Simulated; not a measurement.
Job for the program: R-revPBE/def2-TZVPPD on CH4O (SMILES CO) with ghost functions. Files ending in .json are basis or fitting sets from the Basis Set Exchange.

Input:
```yaml
crystal:
  periodic: [false, false, false]
  atoms:
    - {symbol: C, position_ang: [0.68555280, 0.34947682, -0.35468244]}
    - {symbol: O, position_ang: [-0.66137539, 0.20278017, 0.07652935]}
    - {symbol: H, position_ang: [1.37289390, -0.28147864, 0.21926857]}
    - {symbol: H, position_ang: [0.95632513, 1.39133564, -0.19042839]}
    - {symbol: H, position_ang: [0.80217985, 0.12518401, -1.42035025]}
    - {symbol: H, position_ang: [-0.93646698, -0.70741956, -0.07222238]}
basis:
  gaussian:
    orbitals: def2-TZVPPD.json
    ghost_atoms:
      - {symbol: H, position_ang: [-0.21497935, -0.20729653, 2.54534587]}
      - {symbol: H, position_ang: [0.05452262, -0.44675102, 3.19861632]}
hamiltonian:
  xc: {name: revPBE}
scf: {lower_state_search: off}
```

The head of its log:

```
WARN dft: RAYON_NUM_THREADS=1 ignored (pool sized by the plan → 1); use --threads N
Functional definition: revPBE
these checks for a lower state are left out or cut short: stability, starts, cluster_reference, orbital_swaps, neighbouring_geometries, increment
integrals: 0.05 GiB planned
698 factors; their error is unknown
mean field: 0.55 GiB planned
mean field evaluation 1: about -3142.6694 eV, gradient 5.8e1 eV
mean field evaluation 2: about -3122.5071 eV, gradient 1.1e2 eV
```

Question: Predict the final total energy.

Answer: -115.7386 hartree.
